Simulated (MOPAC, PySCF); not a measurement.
Isomers of C4H6. All species are isolated molecules in the gas phase. One relaxed conformer stands for each flexible species; it need not be the lowest. Strings in code marks are SMILES.

Quantity: electronic energy of isomers of C4H6 relative to `C=CC=C` (C–C–C–C torsion 180°), in kJ/mol. Semi-empirical values (MOPAC) are differences of heats of formation.

Level 1: TPSSh-D3(BJ)/def2-TZVP // B3LYP-D3(BJ)/def2-TZVP (PySCF)
Level 2: B3LYP/6-311+G** // B3LYP-D3(BJ)/def2-TZVP (PySCF)
Level 3: PBE/6-31G* // B3LYP-D3(BJ)/def2-TZVP (PySCF)
Level 4: PM6 // B3LYP-D3(BJ)/def2-TZVP (MOPAC)

| species | level 2 | level 3 | level 4 |
|---|---|---|---|
| `C1[C@H]2C[C@@H]12` | 130.5 | 82.2 | 148.0 |
| `C#CCC` | 62.7 | 69.2 | 53.6 |
| `CC#CC` | 36.71 | 35.55 | 27.96 |

Task: What does level 1 give for each, and how far do the other levels lie from it on average?

Result: 
- `C1[C@H]2C[C@@H]12`: 96.2
- `C#CCC`: 67.3
- `CC#CC`: 40.17
Mean absolute difference from level 1, which has limits of its own, over these rows (drawn at random from the members that have all these levels): level 2 14.13 kJ/mol, level 3 6.82 kJ/mol, level 4 25.90 kJ/mol.
